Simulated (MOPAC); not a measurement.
**C5H12O (3-methyl-1-butanol): PM6-DH+**

Aim: the vertical ionisation energy of C5H12O (3-methyl-1-butanol) at PM6-DH+, from 2 runs. 

The results are computed with MOPAC 23.2.5.

5 further runs of the same task are left out: 5 set aside as unsound or not needed.

## (1) The structure to begin with

C5H12O: 18 atoms, total charge 0, spin state singlet. SMILES: `CC(C)CCO`. The shape was relaxed beforehand at PM6-DH+. This is one conformer, not always the lowest.

Some bond lengths: C1–C2 1.534 Å, C2–C3 1.533 Å, C2–C4 1.544 Å, C4–C5 1.529 Å, C5–O6 1.437 Å, C1–H7 1.096 Å, C1–H8 1.095 Å, C1–H9 1.095 Å, C2–H10 1.121 Å, C3–H11 1.096 Å, C3–H12 1.095 Å, C3–H13 1.096 Å, C4–H14 1.107 Å, C4–H15 1.107 Å, C5–H16 1.105 Å, C5–H17 1.107 Å. Some angles: C1–C2–C3 110.6°, C1–C2–C4 110.3°, C3–C2–C4 111.2°, C2–C4–C5 112.2°, C4–C5–O6 112.1°, C1–C2–H10 108.6°, C3–C2–H10 108.3°, C4–C2–H10 107.8°, C2–C1–H7 111.1°, C2–C1–H8 111.8°.

## (2) The harmonic vibrations at PM6-DH+

Input file input.mop:

```
PM6-DH+ THERMO(200,600,200) FORCE AUX(PRECISION=6) T=10M THREADS=1
C5H12O charge 0
CC(C)CCO
C      0.625622 1    -0.727500 1     1.746208 1
C     -0.195200 1    -0.228981 1     0.550311 1
C     -1.111572 1    -1.340346 1     0.024988 1
C      0.741806 1     0.293419 1    -0.560782 1
C      0.009036 1     1.187670 1    -1.560754 1
O     -0.525695 1     2.367480 1    -0.939200 1
H     -0.026494 1    -1.104836 1     2.541911 1
H      1.299522 1    -1.543755 1     1.465383 1
H      1.235205 1     0.072356 1     2.178489 1
H     -0.836406 1     0.626680 1     0.888475 1
H     -1.725371 1    -0.987632 1    -0.811340 1
H     -0.543683 1    -2.209252 1    -0.322387 1
H     -1.797666 1    -1.688347 1     0.804922 1
H      1.208906 1    -0.556233 1    -1.094419 1
H      1.582605 1     0.851560 1    -0.106302 1
H      0.671564 1     1.502947 1    -2.386958 1
H     -0.897667 1     0.707751 1    -1.976881 1
H      0.159119 1     2.820262 1    -0.412681 1
```

Run with:

```bash
mopac input.mop
```

input.out:

```text
MOPAC v23.2.5
PM6-DH+ CALCULATION RESULTS
[...]
           Empirical Formula: C5 H12 O  =    18 atoms
      MOLECULAR POINT GROUP   :   C1
[...]
 DIPOLE           X         Y         Z       TOTAL
 POINT-CHG.    -1.123     0.501    -1.472     1.918
 HYBRID        -0.347    -0.275    -0.039     0.444
 SUM           -1.470     0.227    -1.512     2.121
          GRADIENT NORM =   0.03547
[...]
          ZERO POINT ENERGY      93.436 KCAL/MOL
[...]
 FREQUENCY            51.45         C  2 -- C  3         +11.6% (859.3%)      0.0%
[...]
 FREQUENCY            81.80         C  4 -- C  5         +15.1% (529.6%)      0.0%
[...]
 FREQUENCY          2723.74         C  5 -- H 17         +62.2% ( 77.8%)     97.9%
[...]
 FREQUENCY          2747.76         C  4 -- H 14         +49.2% ( 69.1%)     96.8%
[...]
 FREQUENCY          2789.88         C  3 -- H 12         +27.2% ( 50.2%)     96.1%
[...]
 FREQUENCY          2792.38         C  1 -- H  8         +26.7% ( 49.8%)     95.8%
[...]
   TEMP. (K)   PARTITION FUNCTION   H.O.F.    ENTHALPY  HEAT CAPACITY ENTROPY
                                   KCAL/MOL   CAL/MOLE    CAL/K/MOL  CAL/K/MOL
 298.00  VIB.     0.2212D+03                  3541.3825    23.5120    22.6124
         ROT.     0.1948D+06                   888.2803     2.9808    27.1848
         INT.     0.4309D+08                  4429.6628    26.4928    49.7973
         TRA.     0.8001D+27                  1480.4672     4.9680    39.3398
         TOT.                      -73.781    5910.1300    31.4608    89.1371
 200.00  VIB.     0.3033D+02                  1638.2080    15.6823    14.9715
         ROT.     0.1071D+06                   596.1613     2.9808    25.9962
[...]
           FORCE CONSTANT IN CARTESIAN COORDINATES (Millidynes/A)
    ATOM   CHEMICAL       X               Y               Z
   NUMBER   SYMBOL  FORCE CONSTANT  FORCE CONSTANT  FORCE CONSTANT
      1       C        7.043485        6.465963        6.364654
      2       C        7.623473        7.496311        7.009789
      3       C        6.525229        6.969622        6.386880
      4       C        7.297613        6.715559        6.939605
      5       C        7.193681        6.691504        6.708602
      6       O        2.407351        4.249307        3.995990
      7       H        1.203504        1.490383        2.700036
      8       H        1.232298        1.164005        3.004932
      9       H        1.222218        3.622224        0.547758
     10       H        1.127426        1.467978        3.064562
[...]
 * JOB ENDED NORMALLY *
[...]
```

Wall time 0.53 s (1 thread of Arm Neoverse N1, shared host).

## (3) The doublet cation: a single-point energy at PM6-DH+

Edit input.mop of step 2 so:

```diff
@@ -1,4 +1,4 @@
-PM6-DH+ THERMO(200,600,200) FORCE AUX(PRECISION=6) T=10M THREADS=1
-C5H12O charge 0
-CC(C)CCO
+PM6-DH+ UHF 1SCF DISP CHARGE=1 DOUBLET AUX(PRECISION=9) THREADS=1
+
+
 C      0.625622 1    -0.727500 1     1.746208 1
```

Run with:

```bash
mopac input.mop
```

input.out (excerpt; [...] marks lines left out):

```text
MOPAC v23.2.5
PM6-DH+ CALCULATION RESULTS
[...]
           Empirical Formula: C5 H12 O  =    18 atoms
      MOLECULAR POINT GROUP   :   C1
[...]
     SCF FIELD WAS ACHIEVED
[...]
                              SUM =        153.66627 KCAL/MOL = FINAL HEAT OF FORMATION
          TOTAL ENERGY            =      -1058.13529 EV
          ELECTRONIC ENERGY       =      -4665.40022 EV
          CORE-CORE REPULSION     =       3607.26492 EV
          COSMO AREA              =        141.60 SQUARE ANGSTROMS
          COSMO VOLUME            =        135.28 CUBIC ANGSTROMS
          IONIZATION POTENTIAL    =         15.647192 EV
          ALPHA SOMO LUMO (EV)    =        -15.652 -5.280
          BETA  SOMO LUMO (EV)    =        -15.647 -9.371
          NO. OF ALPHA ELECTRONS  =         19
          NO. OF BETA  ELECTRONS  =         18
          MOLECULAR WEIGHT        =         88.1492         POINT GROUP:  C1
[...]
                             CARTESIAN COORDINATES
   1    C        0.625622000    -0.727500000     1.746208000
[...]
              NET ATOMIC CHARGES AND DIPOLE CONTRIBUTIONS
  ATOM NO.   TYPE          CHARGE      No. of ELECS.   s-Pop       p-Pop
    1          C          -0.501619        4.5016     1.08952     3.41210
    2          C           0.034475        3.9655     1.08296     2.88256
    3          C          -0.507277        4.5073     1.08991     3.41737
    4          C          -0.331503        4.3315     1.11607     3.21544
    5          C          -0.158030        4.1580     1.14766     3.01037
    6          O           0.155855        5.8441     1.86152     3.98262
    7          H           0.186594        0.8134     0.81341
    8          H           0.175403        0.8246     0.82460
    9          H           0.159785        0.8402     0.84022
   10          H           0.106613        0.8934     0.89339
   11          H           0.147258        0.8527     0.85274
   12          H           0.175970        0.8240     0.82403
[...]
 DIPOLE           X         Y         Z       TOTAL
 POINT-CHG.     0.898     4.884    -3.484     6.067
 HYBRID         0.216     0.543    -0.107     0.594
 SUM            1.115     5.427    -3.591     6.602
[...]
                    (S**2)  =    0.766571
[...]
 * JOB ENDED NORMALLY *
[...]
```

It took 0.06 s on 1 thread of Arm Neoverse N1, shared host.

## (4) Results

At PM6-DH+:

| quantity | value |
| --- | --- |
| run 2, PM6-DH+: heat of formation | -73.8 kcal/mol |
| run 2, PM6-DH+: lowest harmonic wavenumber | 51 cm⁻¹ |
| run 2, PM6-DH+: highest harmonic wavenumber | 2792 cm⁻¹ |
| run 2, PM6-DH+: zero-point energy | 390.9 kJ/mol |
| doublet cation: total energy | -38.88575 Eh |
| doublet cation: HOMO energy (over α and β) | -15.65 eV |
| doublet cation: LUMO energy (over α and β) | -9.37 eV |
| doublet cation: dispersion energy | -4.55 kJ/mol |
| doublet cation: heat of formation | 153.7 kcal/mol |
| doublet cation: ⟨S²⟩ | 0.767 |
| vertical ionisation energy (to the doublet cation) | 9.863 eV |

**Reading.** The vertical ionisation energy comes to 9.86 eV (227 kcal/mol). All 48 modes (run 2, PM6-DH+) are real, so the shape is a minimum at this level.
